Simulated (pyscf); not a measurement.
## Concerted two-bond exchange: O=Hf(OH)–OH + NH₃ → H₂N–Hf(=O)–OH + H₂O

Gas phase, singlet surface, charge 0. Bonds broken: Hf2–O3, N7–H8. Bonds formed: Hf2–N7, O3–H8. Structures and frequencies: ωB97X-D3(BJ)/def2-SVP in PySCF.

Transition state (Å):

```xyz
10

O      2.0723     1.3627     0.1087
Hf     0.7615     0.1727     0.0432
O      0.9283    -1.2094     1.7498
O      0.2008    -0.3853    -1.7694
H      1.6378    -1.2693     2.4003
H      0.4026    -0.2673    -2.6995
N     -0.7210     0.6344     1.5810
H      0.1213    -0.4825     2.0528
H     -0.6585     1.4880     2.1355
H     -1.7092     0.3890     1.5205
```

One imaginary mode, 711i cm⁻¹; descent along it reached the two sides named, in the forms told below.

```csv
bond,change,reactant side (Å),saddle,product side
Hf2–O3,breaks,1.992,2.202,2.273
N7–H8,breaks,1.023,1.476,3.6
Hf2–N7,forms,2.335,2.185,2.068
O3–H8,forms,3.5,1.128,0.967
```

Electronic energies relative to the separated reactants (eV):

```csv
level,barrier,reaction energy,reverse barrier
ωB97X-D3(BJ)/def2-TZVP,-0.78,+0.57,-1.35
PBE/def2-TZVP,-0.68,+0.57,-1.26
r²SCAN/def2-TZVP,-0.73,+0.61,-1.34
B3LYP-D3(BJ)/def2-TZVP,-0.67,+0.59,-1.25
PBE0-D3(BJ)/def2-TZVP,-0.75,+0.56,-1.31
M06-2X/def2-TZVP,-0.79,+0.55,-1.33
ωB97M-D3(BJ)/def2-TZVP,-0.65,+0.59,-1.25
```

With ωB97M-D3(BJ)/def2-TZVP energies and thermal terms (ideal gas, 1 atm, RRHO with modes under 100 cm⁻¹ raised to 100, one conformer, R ln 2 for chiral ones without a mode under 150 cm⁻¹), in eV:

```csv
T (K),ΔH‡,ΔG‡,ΔH,ΔG
298,-0.71,-0.21,+0.58,+0.58
600,-0.70,0.29,+0.59,+0.59
900,-0.67,0.78,+0.59,+0.58
1200,-0.64,1.26,+0.60,+0.58
```

On the reactant side the descent ends in an adduct with a Hf–N contact (not fully relaxed), 1.91 eV under the separated species and 1.14 eV under the saddle at ωB97X-D3(BJ)/def2-TZVP. On the product side the descent ends in an adduct with a Hf–O contact (not fully relaxed), 1.50 eV under the separated species and 0.15 eV under the saddle at ωB97X-D3(BJ)/def2-TZVP. At ωB97X-D3(BJ)/def2-TZVP, PBE, r²SCAN, B3LYP-D3(BJ), PBE0-D3(BJ), M06-2X, ωB97M-D3(BJ) the saddle lies under the separated reactants, which points to a path from their complex (located at ωB97X-D3(BJ) alone). At ωB97X-D3(BJ)/def2-TZVP, PBE, r²SCAN, B3LYP-D3(BJ), PBE0-D3(BJ), M06-2X, ωB97M-D3(BJ) the saddle lies under the separated products, which points to a path from their complex (located at ωB97X-D3(BJ) alone), and parting the products costs more than the saddle. What is counted as formed (Hf–N) is already present as a longer contact in the reactant adduct; forming that adduct is a step of its own. What is counted as broken (Hf–O) persists as a longer contact in the product adduct; parting that adduct is a step of its own. This saddle turned up in a search for another step; its sides and bond changes are read from the two ends of the descent. This is the saddle that the search found; another between the same sides may lie lower. Elements past Kr carry the def2 core potentials, without spin-orbit coupling.
